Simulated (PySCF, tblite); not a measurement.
# CHNO: bond homolysis, part 2 of 3

tblite 0.8.0 and PySCF 2.14.0. Atoms count from 0.

## (13) Single point (CHNO): wavefunction

Geometry: PBE0-D3(BJ)/def2-SVP.

What the job is given:

```
{"job": {"kind": "sp", "xc": "CCSD(T)", "basis": "ma-def2-TZVP", "grid": 2}, "charge": 0, "multiplicity": 1}
N      1.585733    -0.271216     0.005015
C      0.448393    -0.045464    -0.027682
O     -0.813991     0.217060    -0.005930
H     -1.196684     0.108902    -0.888787
```

Method: wavefunction single point, frozen core, gas phase.

What it wrote:

```text
final grid: 38784 points
cycle   1  E = -167.7000630760  dE =  5.463e-01  |g| = 6.107e-01  |ddm| = 1.620e+00
cycle   2  E = -167.7465617012  dE = -4.650e-02  |g| = 4.953e-01  |ddm| = 6.194e-01
cycle   3  E = -167.7942949768  dE = -4.773e-02  |g| = 6.848e-02  |ddm| = 3.057e-01
cycle   4  E = -167.7959654183  dE = -1.670e-03  |g| = 3.163e-02  |ddm| = 6.791e-02
cycle   5  E = -167.7963190486  dE = -3.536e-04  |g| = 1.049e-02  |ddm| = 4.240e-02
cycle   6  E = -167.7963663770  dE = -4.733e-05  |g| = 3.476e-03  |ddm| = 1.653e-02
cycle   7  E = -167.7963736826  dE = -7.306e-06  |g| = 1.085e-03  |ddm| = 7.540e-03
cycle   8  E = -167.7963746660  dE = -9.834e-07  |g| = 4.716e-04  |ddm| = 1.672e-03
cycle   9  E = -167.7963749768  dE = -3.107e-07  |g| = 2.257e-04  |ddm| = 8.799e-04
cycle  10  E = -167.7963750574  dE = -8.062e-08  |g| = 5.147e-05  |ddm| = 6.268e-04
cycle  11  E = -167.7963750603  dE = -2.884e-09  |g| = 1.030e-05  |ddm| = 1.215e-04
converged SCF energy = -167.7963750603
E(HF, exact integrals) = -167.7964475005
E(MP2) = -168.3690148495
E(CCSD) = -168.3702543130
E(CCSD(T)) = -168.3969142389
T1 diagnostic = 0.0146
```

Wall time 40 s (1 thread of Arm Neoverse V2, shared host); peak memory 0.93 GiB.

## (14) Single point (CNO radical): wavefunction

Geometry: PBE0-D3(BJ)/def2-SVP.

What the job is given:

```
{"job": {"kind": "sp", "xc": "CCSD(T)", "basis": "ma-def2-TZVP", "grid": 2}, "charge": 0, "multiplicity": 2}
N      1.599439    -0.276935    -0.015786
C      0.398877    -0.031921    -0.018114
O     -0.752400     0.203119    -0.020348
```

Level: wavefunction single point, frozen core, gas phase.

What it wrote:

```text
final grid: 33408 points
cycle   1  E = -167.0930815987  dE =  4.549e-01  |g| = 4.596e-01  |ddm| = 1.103e+00
cycle   2  E = -167.1517859509  dE = -5.870e-02  |g| = 3.366e-01  |ddm| = 3.858e-01
cycle   3  E = -167.1922723266  dE = -4.049e-02  |g| = 6.552e-02  |ddm| = 1.800e-01
cycle   4  E = -167.1949635317  dE = -2.691e-03  |g| = 2.829e-02  |ddm| = 4.823e-02
cycle   5  E = -167.1960454584  dE = -1.082e-03  |g| = 1.681e-02  |ddm| = 2.960e-02
cycle   6  E = -167.1965714186  dE = -5.260e-04  |g| = 1.313e-02  |ddm| = 1.779e-02
cycle   7  E = -167.1973440853  dE = -7.727e-04  |g| = 8.224e-03  |ddm| = 3.485e-02
cycle   8  E = -167.1978039012  dE = -4.598e-04  |g| = 3.871e-03  |ddm| = 3.694e-02
cycle   9  E = -167.1978960368  dE = -9.214e-05  |g| = 1.430e-03  |ddm| = 1.831e-02
cycle  10  E = -167.1979048042  dE = -8.767e-06  |g| = 3.696e-04  |ddm| = 6.037e-03
cycle  11  E = -167.1979051105  dE = -3.063e-07  |g| = 1.367e-04  |ddm| = 9.617e-04
cycle  12  E = -167.1979051400  dE = -2.949e-08  |g| = 6.367e-05  |ddm| = 3.383e-04
cycle  13  E = -167.1979051475  dE = -7.508e-09  |g| = 2.503e-05  |ddm| = 1.738e-04
converged SCF energy = -167.1979051475
E(HF, exact integrals) = -167.1979880379
E(MP2) = -167.7168157085
E(CCSD) = -167.7308322014
E(CCSD(T)) = -167.7570320958
T1 diagnostic = 0.0381
```

Wall time 2.9 min (1 thread of Arm Neoverse V2, shared host); peak memory 5 GiB.

## (15) Single point (H radical): wavefunction

Geometry: atom.

What the job is given:

```
{"job": {"kind": "sp", "xc": "CCSD(T)", "basis": "ma-def2-TZVP", "grid": 2}, "charge": 0, "multiplicity": 2}
H      0.000000     0.000000     0.000000
```

Level: wavefunction single point, frozen core, gas phase.

What it wrote:

```text
final grid: 5376 points
cycle   1  E = -0.4906045571  dE = -1.680e-01  |g| = 7.206e-02  |ddm| = 4.060e-01
cycle   2  E = -0.4984224659  dE = -7.818e-03  |g| = 2.799e-02  |ddm| = 1.456e-01
cycle   3  E = -0.4998097920  dE = -1.387e-03  |g| = 1.957e-04  |ddm| = 9.027e-02
cycle   4  E = -0.4998098319  dE = -3.987e-08  |g| = 2.580e-05  |ddm| = 4.034e-04
cycle   5  E = -0.4998098322  dE = -3.155e-10  |g| = 2.727e-08  |ddm| = 4.123e-05
converged SCF energy = -0.4998098322
E(HF, exact integrals) = -0.4998098322
```

Run time: 0.02 s. Hardware: 1 thread of Arm Neoverse V2, shared host.

## (16) Single point (CN radical): wavefunction

Geometry: PBE0-D3(BJ)/def2-SVP.

What the job is given:

```
{"job": {"kind": "sp", "xc": "CCSD(T)", "basis": "ma-def2-TZVP", "grid": 2}, "charge": 0, "multiplicity": 2}
N      1.590712    -0.274944    -0.000445
C      0.448822    -0.039202    -0.050438
```

Method: wavefunction single point, frozen core, gas phase.

What it wrote:

```text
final grid: 22200 points
cycle   1  E = -92.1666702687  dE =  6.954e-02  |g| = 2.674e-01  |ddm| = 8.568e-01
cycle   2  E = -92.1897413537  dE = -2.307e-02  |g| = 2.276e-01  |ddm| = 3.008e-01
cycle   3  E = -92.2131190038  dE = -2.338e-02  |g| = 6.496e-02  |ddm| = 1.391e-01
cycle   4  E = -92.2170531125  dE = -3.934e-03  |g| = 3.058e-02  |ddm| = 5.986e-02
cycle   5  E = -92.2201807613  dE = -3.128e-03  |g| = 2.796e-02  |ddm| = 5.570e-02
cycle   6  E = -92.2230386456  dE = -2.858e-03  |g| = 2.651e-02  |ddm| = 5.373e-02
cycle   7  E = -92.2284892699  dE = -5.451e-03  |g| = 2.236e-02  |ddm| = 1.171e-01
cycle   8  E = -92.2268520446  dE =  1.637e-03  |g| = 3.734e-02  |ddm| = 6.638e-02
cycle   9  E = -92.2257223507  dE =  1.130e-03  |g| = 3.814e-02  |ddm| = 2.019e-02
cycle  10  E = -92.2302911988  dE = -4.569e-03  |g| = 3.161e-02  |ddm| = 8.388e-02
cycle  11  E = -92.2345817926  dE = -4.291e-03  |g| = 2.542e-02  |ddm| = 9.021e-02
cycle  12  E = -92.2380366436  dE = -3.455e-03  |g| = 1.221e-02  |ddm| = 2.354e-01
cycle  13  E = -92.2387322458  dE = -6.956e-04  |g| = 7.008e-03  |ddm| = 7.763e-02
cycle  14  E = -92.2387943636  dE = -6.212e-05  |g| = 1.208e-03  |ddm| = 1.937e-02
cycle  15  E = -92.2387897614  dE =  4.602e-06  |g| = 1.267e-03  |ddm| = 8.366e-03
cycle  16  E = -92.2387972233  dE = -7.462e-06  |g| = 2.052e-04  |ddm| = 6.960e-03
cycle  17  E = -92.2387972323  dE = -9.014e-09  |g| = 1.677e-04  |ddm| = 8.994e-04
cycle  18  E = -92.2387972821  dE = -4.977e-08  |g| = 1.489e-05  |ddm| = 5.739e-04
cycle  19  E = -92.2387972833  dE = -1.223e-09  |g| = 2.088e-06  |ddm| = 7.723e-05
converged SCF energy = -92.2387972833
E(HF, exact integrals) = -92.2388444657
E(MP2) = -92.5132069033
E(CCSD) = -92.5503094711
E(CCSD(T)) = -92.5685224312
T1 diagnostic = 0.1249
```

Run time: 15 s. Hardware: 1 thread of Arm Neoverse V2, shared host; peak memory 1.2 GiB.

## (17) Single point (HO radical): wavefunction

Geometry: PBE0-D3(BJ)/def2-SVP.

What the job is given:

```
{"job": {"kind": "sp", "xc": "CCSD(T)", "basis": "ma-def2-TZVP", "grid": 2}, "charge": 0, "multiplicity": 2}
O     -0.797795     0.201779    -0.019810
H     -1.207251     0.126716    -0.903200
```

Method: wavefunction single point, frozen core, gas phase.

What it wrote:

```text
final grid: 16584 points
cycle   1  E = -75.4049188109  dE = -3.550e-01  |g| = 1.963e-01  |ddm| = 6.097e-01
cycle   2  E = -75.4209343292  dE = -1.602e-02  |g| = 4.551e-02  |ddm| = 1.102e-01
cycle   3  E = -75.4221119628  dE = -1.178e-03  |g| = 1.759e-02  |ddm| = 2.738e-02
cycle   4  E = -75.4223700817  dE = -2.581e-04  |g| = 7.780e-03  |ddm| = 1.597e-02
cycle   5  E = -75.4224239320  dE = -5.385e-05  |g| = 3.799e-03  |ddm| = 6.401e-03
cycle   6  E = -75.4224466280  dE = -2.270e-05  |g| = 1.412e-03  |ddm| = 5.885e-03
cycle   7  E = -75.4224507700  dE = -4.142e-06  |g| = 4.734e-04  |ddm| = 2.994e-03
cycle   8  E = -75.4224512505  dE = -4.805e-07  |g| = 1.076e-04  |ddm| = 1.263e-03
cycle   9  E = -75.4224512689  dE = -1.835e-08  |g| = 3.056e-05  |ddm| = 1.816e-04
cycle  10  E = -75.4224512703  dE = -1.475e-09  |g| = 5.046e-06  |ddm| = 5.370e-05
converged SCF energy = -75.4224512703
E(HF, exact integrals) = -75.4224586070
E(MP2) = -75.6186403308
E(CCSD) = -75.6328898619
E(CCSD(T)) = -75.6377698149
T1 diagnostic = 0.0130
```

It took 1.2 s on 1 thread of Arm Neoverse V2, shared host.

## (18) Bond homolysis: CCSD(T)/ma-def2-TZVP

This step combines the energies above: geometries from PBE0-D3(BJ)/def2-SVP, zero-point and thermal terms from PBE0-D3(BJ)/def2-SVP.

What the job is given:

```
{"job": {"kind": "bd", "cap": 8, "geom": {"xc": "PBE0", "basis": "def2-SVP", "d3": "d3bj", "grid": 1}, "hess": 1, "level": {"xc": "CCSD(T)", "basis": "ma-def2-TZVP"}}, "charge": 0, "multiplicity": 1}
N      1.585733    -0.271216     0.005015
C      0.448393    -0.045464    -0.027682
O     -0.813991     0.217060    -0.005930
H     -1.196684     0.108902    -0.888787
```

Output (the driver's rows laid out field by field):

```text
homolysis bond by bond, CCSD(T)/ma-def2-TZVP // PBE0-D3(BJ)/def2-SVP

row 1
  atoms                   2 3
  elements                O H
  length                  0.9683
  fragments               formula CNO, charge 0, multiplicity 2, smiles N#C[O], kept yes, pieces 1, point_group Cinfv, largest_spin N 0.878; formula H, charge 0, multiplicity 2, smiles [H], kept yes, pieces 1
  electronic              367.76
  zero_kelvin             337.19
  enthalpy                341.85
  free_energy             312.13

row 2
  atoms                   1 2
  elements                C O
  length                  1.2896
  fragments               formula CN, charge 0, multiplicity 2, smiles [C]#N, kept yes, pieces 1, point_group Cinfv, largest_spin C 1.867; formula HO, charge 0, multiplicity 2, smiles [OH], kept yes, pieces 1, point_group Cinfv, largest_spin O 1.045
  electronic              500.48
  zero_kelvin             478.79
  enthalpy                484.85
  free_energy             441.66
  flags                   spin_contaminated
```

It took 3.8 min on 1 thread of Arm Neoverse V2, shared host.

Dissociation energies (kJ/mol, gas phase, 298 K for the thermal columns):

| bond | fragments | electronic | enthalpy | free energy |
| --- | --- | --- | --- | --- |
| O2–H3 | N#C[O] + [H] | 367.8 | 341.9 | 312.1 |
| C1–O2 | [C]#N + [OH] | 500.5 | 484.9 | 441.7 |

## (19) Single point (CHNO): wavefunction

Geometry: PBE0-D3(BJ)/def2-SVP.

What the job is given:

```
{"job": {"kind": "sp", "xc": "MP2", "basis": "ma-def2-TZVP", "grid": 2}, "charge": 0, "multiplicity": 1}
N      1.585733    -0.271216     0.005015
C      0.448393    -0.045464    -0.027682
O     -0.813991     0.217060    -0.005930
H     -1.196684     0.108902    -0.888787
```

Level: wavefunction single point, frozen core, gas phase.

What it wrote:

```text
final grid: 38784 points
cycle   1  E = -167.7000630760  dE =  5.463e-01  |g| = 6.107e-01  |ddm| = 1.620e+00
cycle   2  E = -167.7465617012  dE = -4.650e-02  |g| = 4.953e-01  |ddm| = 6.194e-01
cycle   3  E = -167.7942949768  dE = -4.773e-02  |g| = 6.848e-02  |ddm| = 3.057e-01
cycle   4  E = -167.7959654183  dE = -1.670e-03  |g| = 3.163e-02  |ddm| = 6.791e-02
cycle   5  E = -167.7963190486  dE = -3.536e-04  |g| = 1.049e-02  |ddm| = 4.240e-02
cycle   6  E = -167.7963663770  dE = -4.733e-05  |g| = 3.476e-03  |ddm| = 1.653e-02
cycle   7  E = -167.7963736826  dE = -7.306e-06  |g| = 1.085e-03  |ddm| = 7.540e-03
cycle   8  E = -167.7963746660  dE = -9.834e-07  |g| = 4.716e-04  |ddm| = 1.672e-03
cycle   9  E = -167.7963749768  dE = -3.107e-07  |g| = 2.257e-04  |ddm| = 8.799e-04
cycle  10  E = -167.7963750574  dE = -8.062e-08  |g| = 5.147e-05  |ddm| = 6.268e-04
cycle  11  E = -167.7963750603  dE = -2.884e-09  |g| = 1.030e-05  |ddm| = 1.215e-04
converged SCF energy = -167.7963750603
E(HF, exact integrals) = -167.7964475005
E(MP2) = -168.3690147303
```

Wall time 1.9 s (1 thread of Arm Neoverse V2, shared host).

## (20) Single point (CNO radical): wavefunction

Geometry: PBE0-D3(BJ)/def2-SVP.

What the job is given:

```
{"job": {"kind": "sp", "xc": "MP2", "basis": "ma-def2-TZVP", "grid": 2}, "charge": 0, "multiplicity": 2}
N      1.599439    -0.276935    -0.015786
C      0.398877    -0.031921    -0.018114
O     -0.752400     0.203119    -0.020348
```

With the program's defaults for keys left out, this is: wavefunction single point, frozen core, gas phase.

What it wrote:

```text
final grid: 33408 points
cycle   1  E = -167.0930815987  dE =  4.549e-01  |g| = 4.596e-01  |ddm| = 1.103e+00
cycle   2  E = -167.1517859509  dE = -5.870e-02  |g| = 3.366e-01  |ddm| = 3.858e-01
cycle   3  E = -167.1922723266  dE = -4.049e-02  |g| = 6.552e-02  |ddm| = 1.800e-01
cycle   4  E = -167.1949635317  dE = -2.691e-03  |g| = 2.829e-02  |ddm| = 4.823e-02
cycle   5  E = -167.1960454584  dE = -1.082e-03  |g| = 1.681e-02  |ddm| = 2.960e-02
cycle   6  E = -167.1965714186  dE = -5.260e-04  |g| = 1.313e-02  |ddm| = 1.779e-02
cycle   7  E = -167.1973440853  dE = -7.727e-04  |g| = 8.224e-03  |ddm| = 3.485e-02
cycle   8  E = -167.1978039012  dE = -4.598e-04  |g| = 3.871e-03  |ddm| = 3.694e-02
cycle   9  E = -167.1978960368  dE = -9.214e-05  |g| = 1.430e-03  |ddm| = 1.831e-02
cycle  10  E = -167.1979048042  dE = -8.767e-06  |g| = 3.696e-04  |ddm| = 6.037e-03
cycle  11  E = -167.1979051105  dE = -3.063e-07  |g| = 1.367e-04  |ddm| = 9.617e-04
cycle  12  E = -167.1979051400  dE = -2.949e-08  |g| = 6.367e-05  |ddm| = 3.383e-04
cycle  13  E = -167.1979051475  dE = -7.508e-09  |g| = 2.503e-05  |ddm| = 1.738e-04
converged SCF energy = -167.1979051475
E(HF, exact integrals) = -167.1979880379
E(MP2) = -167.7168154611
```

Run time: 3 s. Hardware: 1 thread of Arm Neoverse V2, shared host.

## (21) Single point (H radical): wavefunction

Geometry: atom.

What the job is given:

```
{"job": {"kind": "sp", "xc": "MP2", "basis": "ma-def2-TZVP", "grid": 2}, "charge": 0, "multiplicity": 2}
H      0.000000     0.000000     0.000000
```

With the program's defaults for keys left out, this is: wavefunction single point, frozen core, gas phase.

What it wrote:

```text
final grid: 5376 points
cycle   1  E = -0.4906045571  dE = -1.680e-01  |g| = 7.206e-02  |ddm| = 4.060e-01
cycle   2  E = -0.4984224659  dE = -7.818e-03  |g| = 2.799e-02  |ddm| = 1.456e-01
cycle   3  E = -0.4998097920  dE = -1.387e-03  |g| = 1.957e-04  |ddm| = 9.027e-02
cycle   4  E = -0.4998098319  dE = -3.987e-08  |g| = 2.580e-05  |ddm| = 4.034e-04
cycle   5  E = -0.4998098322  dE = -3.155e-10  |g| = 2.727e-08  |ddm| = 4.123e-05
converged SCF energy = -0.4998098322
E(HF, exact integrals) = -0.4998098322
```

Run time: 0.02 s. Hardware: 1 thread of Arm Neoverse V2, shared host.

## (22) Single point (CN radical): wavefunction

Geometry: PBE0-D3(BJ)/def2-SVP.

What the job is given:

```
{"job": {"kind": "sp", "xc": "MP2", "basis": "ma-def2-TZVP", "grid": 2}, "charge": 0, "multiplicity": 2}
N      1.590712    -0.274944    -0.000445
C      0.448822    -0.039202    -0.050438
```

With the program's defaults for keys left out, this is: wavefunction single point, frozen core, gas phase.

What it wrote:

```text
final grid: 22200 points
cycle   1  E = -92.1666702687  dE =  6.954e-02  |g| = 2.674e-01  |ddm| = 8.568e-01
cycle   2  E = -92.1897413537  dE = -2.307e-02  |g| = 2.276e-01  |ddm| = 3.008e-01
cycle   3  E = -92.2131190038  dE = -2.338e-02  |g| = 6.496e-02  |ddm| = 1.391e-01
cycle   4  E = -92.2170531125  dE = -3.934e-03  |g| = 3.058e-02  |ddm| = 5.986e-02
cycle   5  E = -92.2201807613  dE = -3.128e-03  |g| = 2.796e-02  |ddm| = 5.570e-02
cycle   6  E = -92.2230386456  dE = -2.858e-03  |g| = 2.651e-02  |ddm| = 5.373e-02
cycle   7  E = -92.2284892699  dE = -5.451e-03  |g| = 2.236e-02  |ddm| = 1.171e-01
cycle   8  E = -92.2268520446  dE =  1.637e-03  |g| = 3.734e-02  |ddm| = 6.638e-02
cycle   9  E = -92.2257223507  dE =  1.130e-03  |g| = 3.814e-02  |ddm| = 2.019e-02
cycle  10  E = -92.2302911988  dE = -4.569e-03  |g| = 3.161e-02  |ddm| = 8.388e-02
cycle  11  E = -92.2345817926  dE = -4.291e-03  |g| = 2.542e-02  |ddm| = 9.021e-02
cycle  12  E = -92.2380366436  dE = -3.455e-03  |g| = 1.221e-02  |ddm| = 2.354e-01
cycle  13  E = -92.2387322458  dE = -6.956e-04  |g| = 7.008e-03  |ddm| = 7.763e-02
cycle  14  E = -92.2387943636  dE = -6.212e-05  |g| = 1.208e-03  |ddm| = 1.937e-02
cycle  15  E = -92.2387897614  dE =  4.602e-06  |g| = 1.267e-03  |ddm| = 8.366e-03
cycle  16  E = -92.2387972233  dE = -7.462e-06  |g| = 2.052e-04  |ddm| = 6.960e-03
cycle  17  E = -92.2387972323  dE = -9.014e-09  |g| = 1.677e-04  |ddm| = 8.994e-04
cycle  18  E = -92.2387972821  dE = -4.977e-08  |g| = 1.489e-05  |ddm| = 5.739e-04
cycle  19  E = -92.2387972833  dE = -1.223e-09  |g| = 2.088e-06  |ddm| = 7.723e-05
converged SCF energy = -92.2387972833
E(HF, exact integrals) = -92.2388444657
E(MP2) = -92.5132065297
```

It took 0.7 s on 1 thread of Arm Neoverse V2, shared host.

## (23) Single point (HO radical): wavefunction

Geometry: PBE0-D3(BJ)/def2-SVP.

What the job is given:

```
{"job": {"kind": "sp", "xc": "MP2", "basis": "ma-def2-TZVP", "grid": 2}, "charge": 0, "multiplicity": 2}
O     -0.797795     0.201779    -0.019810
H     -1.207251     0.126716    -0.903200
```

Level: wavefunction single point, frozen core, gas phase.

What it wrote:

```text
final grid: 16584 points
cycle   1  E = -75.4049188109  dE = -3.550e-01  |g| = 1.963e-01  |ddm| = 6.097e-01
cycle   2  E = -75.4209343292  dE = -1.602e-02  |g| = 4.551e-02  |ddm| = 1.102e-01
cycle   3  E = -75.4221119628  dE = -1.178e-03  |g| = 1.759e-02  |ddm| = 2.738e-02
cycle   4  E = -75.4223700817  dE = -2.581e-04  |g| = 7.780e-03  |ddm| = 1.597e-02
cycle   5  E = -75.4224239320  dE = -5.385e-05  |g| = 3.799e-03  |ddm| = 6.401e-03
cycle   6  E = -75.4224466280  dE = -2.270e-05  |g| = 1.412e-03  |ddm| = 5.885e-03
cycle   7  E = -75.4224507700  dE = -4.142e-06  |g| = 4.734e-04  |ddm| = 2.994e-03
cycle   8  E = -75.4224512505  dE = -4.805e-07  |g| = 1.076e-04  |ddm| = 1.263e-03
cycle   9  E = -75.4224512689  dE = -1.835e-08  |g| = 3.056e-05  |ddm| = 1.816e-04
cycle  10  E = -75.4224512703  dE = -1.475e-09  |g| = 5.046e-06  |ddm| = 5.370e-05
converged SCF energy = -75.4224512703
E(HF, exact integrals) = -75.4224586070
E(MP2) = -75.6186403509
```

It took 0.13 s on 1 thread of Arm Neoverse V2, shared host.

## (24) Bond homolysis: MP2/ma-def2-TZVP

This step combines the energies above: geometries from PBE0-D3(BJ)/def2-SVP, zero-point and thermal terms from PBE0-D3(BJ)/def2-SVP.

What the job is given:

```
{"job": {"kind": "bd", "cap": 8, "geom": {"xc": "PBE0", "basis": "def2-SVP", "d3": "d3bj", "grid": 1}, "hess": 1, "level": {"xc": "MP2", "basis": "ma-def2-TZVP"}}, "charge": 0, "multiplicity": 1}
N      1.585733    -0.271216     0.005015
C      0.448393    -0.045464    -0.027682
O     -0.813991     0.217060    -0.005930
H     -1.196684     0.108902    -0.888787
```

Output (the driver's rows laid out field by field):

```text
homolysis bond by bond, MP2/ma-def2-TZVP // PBE0-D3(BJ)/def2-SVP

row 1
  atoms                   2 3
  elements                O H
  length                  0.9683
  fragments               formula CNO, charge 0, multiplicity 2, smiles N#C[O], kept yes, pieces 1, point_group Cinfv, largest_spin N 0.878; formula H, charge 0, multiplicity 2, smiles [H], kept yes, pieces 1
  electronic              400.1
  zero_kelvin             369.52
  enthalpy                374.18
  free_energy             344.47

row 2
  atoms                   1 2
  elements                C O
  length                  1.2896
  fragments               formula CN, charge 0, multiplicity 2, smiles [C]#N, kept yes, pieces 1, point_group Cinfv, largest_spin C 1.867; formula HO, charge 0, multiplicity 2, smiles [OH], kept yes, pieces 1, point_group Cinfv, largest_spin O 1.045
  electronic              622.68
  zero_kelvin             601.0
  enthalpy                607.06
  free_energy             563.87
  flags                   spin_contaminated
```

It took 5.9 s on 1 thread of Arm Neoverse V2, shared host.

Dissociation energies (kJ/mol, gas phase, 298 K for the thermal columns):

| bond | fragments | electronic | enthalpy | free energy |
| --- | --- | --- | --- | --- |
| O2–H3 | N#C[O] + [H] | 400.1 | 374.2 | 344.5 |
| C1–O2 | [C]#N + [OH] | 622.7 | 607.1 | 563.9 |

## (25) Single point (CHNO): HF/ma-def2-TZVP

Geometry: PBE0-D3(BJ)/def2-SVP.

What the job is given:

```
{"job": {"kind": "sp", "xc": "HF", "basis": "ma-def2-TZVP", "grid": 2}, "charge": 0, "multiplicity": 1}
N      1.585733    -0.271216     0.005015
C      0.448393    -0.045464    -0.027682
O     -0.813991     0.217060    -0.005930
H     -1.196684     0.108902    -0.888787
```

What it wrote:

```text
final grid: 38784 points
cycle   1  E = -167.7000630760  dE =  5.463e-01  |g| = 6.107e-01  |ddm| = 1.620e+00
cycle   2  E = -167.7465617012  dE = -4.650e-02  |g| = 4.953e-01  |ddm| = 6.194e-01
cycle   3  E = -167.7942949768  dE = -4.773e-02  |g| = 6.848e-02  |ddm| = 3.057e-01
cycle   4  E = -167.7959654183  dE = -1.670e-03  |g| = 3.163e-02  |ddm| = 6.791e-02
cycle   5  E = -167.7963190486  dE = -3.536e-04  |g| = 1.049e-02  |ddm| = 4.240e-02
cycle   6  E = -167.7963663770  dE = -4.733e-05  |g| = 3.476e-03  |ddm| = 1.653e-02
cycle   7  E = -167.7963736826  dE = -7.306e-06  |g| = 1.085e-03  |ddm| = 7.540e-03
cycle   8  E = -167.7963746660  dE = -9.834e-07  |g| = 4.716e-04  |ddm| = 1.672e-03
cycle   9  E = -167.7963749768  dE = -3.107e-07  |g| = 2.257e-04  |ddm| = 8.799e-04
cycle  10  E = -167.7963750574  dE = -8.062e-08  |g| = 5.147e-05  |ddm| = 6.268e-04
cycle  11  E = -167.7963750603  dE = -2.884e-09  |g| = 1.030e-05  |ddm| = 1.215e-04
converged SCF energy = -167.7963750603
```

It took 0.38 s on 1 thread of Arm Neoverse V2, shared host.

## (26) Single point (CNO radical): HF/ma-def2-TZVP

Geometry: PBE0-D3(BJ)/def2-SVP.

What the job is given:

```
{"job": {"kind": "sp", "xc": "HF", "basis": "ma-def2-TZVP", "grid": 2}, "charge": 0, "multiplicity": 2}
N      1.599439    -0.276935    -0.015786
C      0.398877    -0.031921    -0.018114
O     -0.752400     0.203119    -0.020348
```

What it wrote:

```text
final grid: 33408 points
cycle   1  E = -167.0930815987  dE =  4.549e-01  |g| = 4.596e-01  |ddm| = 1.103e+00
cycle   2  E = -167.1517859509  dE = -5.870e-02  |g| = 3.366e-01  |ddm| = 3.858e-01
cycle   3  E = -167.1922723266  dE = -4.049e-02  |g| = 6.552e-02  |ddm| = 1.800e-01
cycle   4  E = -167.1949635317  dE = -2.691e-03  |g| = 2.829e-02  |ddm| = 4.823e-02
cycle   5  E = -167.1960454584  dE = -1.082e-03  |g| = 1.681e-02  |ddm| = 2.960e-02
cycle   6  E = -167.1965714186  dE = -5.260e-04  |g| = 1.313e-02  |ddm| = 1.779e-02
cycle   7  E = -167.1973440853  dE = -7.727e-04  |g| = 8.224e-03  |ddm| = 3.485e-02
cycle   8  E = -167.1978039012  dE = -4.598e-04  |g| = 3.871e-03  |ddm| = 3.694e-02
cycle   9  E = -167.1978960368  dE = -9.214e-05  |g| = 1.430e-03  |ddm| = 1.831e-02
cycle  10  E = -167.1979048042  dE = -8.767e-06  |g| = 3.696e-04  |ddm| = 6.037e-03
cycle  11  E = -167.1979051105  dE = -3.063e-07  |g| = 1.367e-04  |ddm| = 9.617e-04
cycle  12  E = -167.1979051400  dE = -2.949e-08  |g| = 6.367e-05  |ddm| = 3.383e-04
cycle  13  E = -167.1979051475  dE = -7.508e-09  |g| = 2.503e-05  |ddm| = 1.738e-04
converged SCF energy = -167.1979051475
```

It took 0.68 s on 1 thread of Arm Neoverse V2, shared host.

[end of part 2 of 3]
